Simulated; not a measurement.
System: ZnGeN₂ (Pna2₁, No. 33). Method: r²SCAN+rVV10 (PAW).

Run with plane-wave cutoff 500 eV, 8×6×8 k mesh (along the axes of the cell as run), Fermi–Dirac smearing 0.05 eV, scalar-relativistic PAW data made under PBE.

Computed at the level's own relaxed cell.

Problem. Estimate the equilibrium volume per atom and band gap that the calculation returns.

Solution. 
- equilibrium volume per atom: 11.27 Å³/atom
- band gap: 2.30 eV (on the SCF k mesh)

Spin–orbit coupling is not included.

Computing time: very roughly 14 core-minutes.
